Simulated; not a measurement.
**Molecular dynamics of H4N, charge +1**

Input:

```yaml
crystal:
  periodic: [false, false, false]
  atoms:
    - { symbol: "N", position_ang: [2.8e-05, 1.8e-05, -2.0e-06] }
    - { symbol: H, position_ang: [0.455596, -0.45019, 0.805039] }
    - { symbol: H, position_ang: [-0.977293, 0.217317, 0.236394] }
    - { symbol: H, position_ang: [0.024073, -0.636715, -0.80767] }
    - { symbol: H, position_ang: [0.497606, 0.869569, -0.23376] }
total_charge: 1
basis:
  gaussian: { orbitals: "6-31G" }
hamiltonian:
  xc: b3lyp
  dispersion: d4
md:
  timestep: 0.5
  n_steps: 266
  ensemble: nvt_langevin
  temperature: 1000.0
  initial_velocities: maxwell_boltzmann
  seed: 230364
  friction: 0.001
```

Launched with:

```bash
$ dft run input.yaml --threads 1 --pin off --max-ram 2048MiB --backend cpu --events-out ev --progress --plain --runs-dir out
```

It starts from a relaxed structure.

Output, in part (step lines, the closing report, with atoms numbered from 0; the dipole of an ion depends on the origin):

```
md step     0: t =     0.00 fs  T =   800.0 K  F+E_penalty+E_count = -1547.96623647 eV  E_kin = 0.517040 eV  (17 SCF iters)
md step     1: t =     0.50 fs  T =   798.4 K  F+E_penalty+E_count = -1547.94933730 eV  E_kin = 0.516012 eV  (17 SCF iters)
md step     2: t =     1.00 fs  T =   708.8 K  F+E_penalty+E_count = -1547.90269742 eV  E_kin = 0.458097 eV  (18 SCF iters)
md step     3: t =     1.50 fs  T =   616.1 K  F+E_penalty+E_count = -1547.83729728 eV  E_kin = 0.398185 eV  (18 SCF iters)
md step     4: t =     2.00 fs  T =   516.4 K  F+E_penalty+E_count = -1547.76544776 eV  E_kin = 0.333748 eV  (18 SCF iters)
md step     5: t =     2.50 fs  T =   402.7 K  F+E_penalty+E_count = -1547.69886850 eV  E_kin = 0.260257 eV  (18 SCF iters)
md step     6: t =     3.00 fs  T =   305.8 K  F+E_penalty+E_count = -1547.64496869 eV  E_kin = 0.197642 eV  (18 SCF iters)
md step     7: t =     3.50 fs  T =   261.6 K  F+E_penalty+E_count = -1547.60331863 eV  E_kin = 0.169093 eV  (18 SCF iters)
[... lines left out ...]
md step   263: t =   131.50 fs  T =   498.1 K  F+E_penalty+E_count = -1547.76671469 eV  E_kin = 0.321930 eV  (18 SCF iters)
md step   264: t =   132.00 fs  T =   532.5 K  F+E_penalty+E_count = -1547.79459950 eV  E_kin = 0.344126 eV  (18 SCF iters)
md step   265: t =   132.50 fs  T =   542.7 K  F+E_penalty+E_count = -1547.80766931 eV  E_kin = 0.350742 eV  (18 SCF iters)
md step   266: t =   133.00 fs  T =   551.0 K  F+E_penalty+E_count = -1547.80928753 eV  E_kin = 0.356121 eV  (19 SCF iters)
Total energy: -1547.80939070 eV, -56.8809459655 hartree
Atom 0 at     0.053427     0.210234     0.121092 Å, force     2.486709    -0.835560    -1.189286 eV/Å
Atom 1 at    -0.548528     0.291760     0.889790 Å, force    -1.737757    -0.203578     1.770146 eV/Å
Atom 2 at     0.324078    -0.819713    -0.053532 Å, force    -0.768039     1.777681    -0.036385 eV/Å
Atom 3 at     0.916604     0.715384     0.406744 Å, force    -0.135470    -0.200121    -0.403569 eV/Å
Atom 4 at    -0.366728     0.703392    -0.682210 Å, force     0.154557    -0.538422    -0.140906 eV/Å
Dipole moment:     0.029568     0.009492     0.018045 e Å
```

The steps, from the saved trajectory:

```json
{"time (fs)": "0", "T (K)": "800", "potential energy less start (eV)": "0.000"}
{"time (fs)": "4", "T (K)": "211", "potential energy less start (eV)": "0.395"}
{"time (fs)": "8", "T (K)": "527", "potential energy less start (eV)": "0.203"}
{"time (fs)": "12", "T (K)": "446", "potential energy less start (eV)": "0.222"}
{"time (fs)": "16", "T (K)": "218", "potential energy less start (eV)": "0.372"}
{"time (fs)": "20", "T (K)": "754", "potential energy less start (eV)": "0.045"}
{"time (fs)": "24", "T (K)": "257", "potential energy less start (eV)": "0.344"}
{"time (fs)": "28", "T (K)": "613", "potential energy less start (eV)": "0.140"}
{"time (fs)": "32", "T (K)": "378", "potential energy less start (eV)": "0.274"}
{"time (fs)": "36", "T (K)": "316", "potential energy less start (eV)": "0.343"}
{"time (fs)": "40", "T (K)": "576", "potential energy less start (eV)": "0.157"}
{"time (fs)": "44", "T (K)": "392", "potential energy less start (eV)": "0.259"}
{"time (fs)": "48", "T (K)": "528", "potential energy less start (eV)": "0.163"}
{"time (fs)": "52", "T (K)": "360", "potential energy less start (eV)": "0.257"}
{"time (fs)": "56", "T (K)": "346", "potential energy less start (eV)": "0.220"}
{"time (fs)": "60", "T (K)": "296", "potential energy less start (eV)": "0.243"}
{"time (fs)": "64", "T (K)": "433", "potential energy less start (eV)": "0.168"}
{"time (fs)": "68", "T (K)": "372", "potential energy less start (eV)": "0.199"}
{"time (fs)": "72", "T (K)": "376", "potential energy less start (eV)": "0.192"}
{"time (fs)": "76", "T (K)": "396", "potential energy less start (eV)": "0.190"}
{"time (fs)": "80", "T (K)": "211", "potential energy less start (eV)": "0.286"}
{"time (fs)": "84", "T (K)": "525", "potential energy less start (eV)": "0.108"}
{"time (fs)": "88", "T (K)": "365", "potential energy less start (eV)": "0.298"}
{"time (fs)": "92", "T (K)": "562", "potential energy less start (eV)": "0.189"}
{"time (fs)": "96", "T (K)": "488", "potential energy less start (eV)": "0.199"}
{"time (fs)": "100", "T (K)": "238", "potential energy less start (eV)": "0.375"}
{"time (fs)": "104", "T (K)": "610", "potential energy less start (eV)": "0.167"}
{"time (fs)": "108", "T (K)": "388", "potential energy less start (eV)": "0.310"}
{"time (fs)": "112", "T (K)": "617", "potential energy less start (eV)": "0.167"}
{"time (fs)": "116", "T (K)": "514", "potential energy less start (eV)": "0.206"}
{"time (fs)": "120", "T (K)": "304", "potential energy less start (eV)": "0.327"}
{"time (fs)": "124", "T (K)": "547", "potential energy less start (eV)": "0.172"}
{"time (fs)": "128", "T (K)": "297", "potential energy less start (eV)": "0.324"}
{"time (fs)": "132", "T (K)": "532", "potential energy less start (eV)": "0.172"}
```

The run went to its last step. The mean temperature of the second half is 57 % below the set value. A run of 0.13 ps of so small a system gives no equilibrium averages. Limits of this set-up: no polarisation functions.

The same pairs are bonded in the first frame and the last. Pairs count as bonded within 1.25 times the sum of covalent radii (0.12 Å more for H–H).

Last frame:

```xyz
5
Properties=species:S:1:pos:R:3
N 0.053 0.210 0.121
H -0.548 0.292 0.890
H 0.324 -0.820 -0.053
H 0.917 0.715 0.407
H -0.367 0.703 -0.682
```

Run time: 63 s on 1 thread of Arm Neoverse V2, with other jobs on the host, peak memory 0.07 GiB.
